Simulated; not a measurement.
Level of theory: frozen-core CCSD(T)/cc-pVTZ // PBE0-D3(BJ)/def2-TZVP run with an electronic-structure code. The geometry is that of the parent before the electron was removed.

Input:
```yaml
crystal:
  periodic: [false, false, false]
  atoms:
    - { symbol: C, position_ang: [1.267555, 0.191024, 0.153534] }
    - { symbol: C, position_ang: [-0.032943, -0.562371, 0.004398] }
    - { symbol: C, position_ang: [-1.209002, 0.332491, -0.307447] }
    - { symbol: Cl, position_ang: [-0.367801, -1.476497, 1.522847] }
    - { symbol: H, position_ang: [1.498555, 0.710815, -0.78084] }
    - { symbol: H, position_ang: [2.091348, -0.483807, 0.387158] }
    - { symbol: H, position_ang: [1.191829, 0.933536, 0.950646] }
    - { symbol: H, position_ang: [0.064905, -1.336186, -0.75875] }
    - { symbol: H, position_ang: [-1.030773, 0.855297, -1.251644] }
    - { symbol: H, position_ang: [-1.342983, 1.078331, 0.478821] }
    - { symbol: H, position_ang: [-2.13069, -0.242633, -0.398724] }
basis:
  gaussian: { orbitals: cc-pVTZ }
correlation:
  method: ccsd_t
total_charge: 1
magnetization:
  spin_polarized: true
  initial_magnetization: 1
```

Output:

```
Functional definition: HF
1250 factors; integrals over basis functions are off by at most 1.0e-3 eV
mean field evaluation 1: about -15692.8725 eV, gradient 3.0e1 eV
mean field evaluation 2: about -15692.8731 eV, gradient 3.0e1 eV
mean field evaluation 4: about -15697.5582 eV, gradient 4.2e0 eV
mean field evaluation 8: about -15697.9144 eV, gradient 1.8e-1 eV
mean field evaluation 16: about -15697.9124 eV, gradient 8.3e-1 eV
mean field evaluation 32: about -15697.9324 eV, gradient 1.9e-2 eV
mean field evaluation 64: about -15694.0763 eV, gradient 1.6e1 eV
mean field evaluation 96: about -15697.9265 eV, gradient 6.2e-1 eV
mean field evaluation 128: about -15697.5086 eV, gradient 2.7e0 eV
mean field evaluation 160: about -15694.9760 eV, gradient 1.9e-2 eV
mean field evaluation 192: about -15695.7466 eV, gradient 1.9e0 eV
mean field evaluation 224: about -15695.7792 eV, gradient 3.8e-3 eV
mean field evaluation 256: about -15693.8524 eV, gradient 5.3e-1 eV
mean field evaluation 288: about -15697.9324 eV, gradient 3.6e-3 eV
mean field evaluation 320: about -15695.1394 eV, gradient 2.3e0 eV
mean field evaluation 352: about -15693.7983 eV, gradient 4.7e-3 eV
mean field -15697.93242668 eV, -576.8883762398 hartree, gradient 1.6e-6 eV, S^2 0.761676; 11 other end points of the search recorded, 0 dependent functions left out
determinant -15697.93242668 eV, -576.8883762398 hartree, with singles and doubles -15718.23982196 eV, -577.6346592515 hartree
determinant -15697.91510213 eV, -576.8877395742 hartree, with singles and doubles -15718.21968078 eV, -577.6339190765 hartree
determinant -15695.77920970 eV, -576.8092469752 hartree, with singles and doubles -15716.34200166 eV, -577.5649156418 hartree
determinant -15694.97598303 eV, -576.7797289394 hartree, with singles and doubles -15716.15441409 eV, -577.5580219256 hartree
determinant -15697.93242668 eV, -576.8883762398 hartree, with singles and doubles -15717.99407426 eV, -577.6256281899 hartree
determinant -15697.91510213 eV, -576.8877395742 hartree, with singles and doubles -15717.97650819 eV, -577.6249826489 hartree
8 core orbitals not correlated
reference -15697.93242668 eV, -576.8883762398 hartree; 13, 12 occupied and 201, 202 virtual orbitals, 1250 factors
second order -18.49879956 eV of doubles, -0.00000000 eV of singles
cycle   1  -20.06164840 eV  change   -8.2e-7 eV  update   2.9e-6
perturbative correction -0.80704052 eV, -0.0296581919 hartree
Total energy: -15718.80111559 eV, -577.6552864120 hartree
```

Cost: very roughly 100 core-minutes.
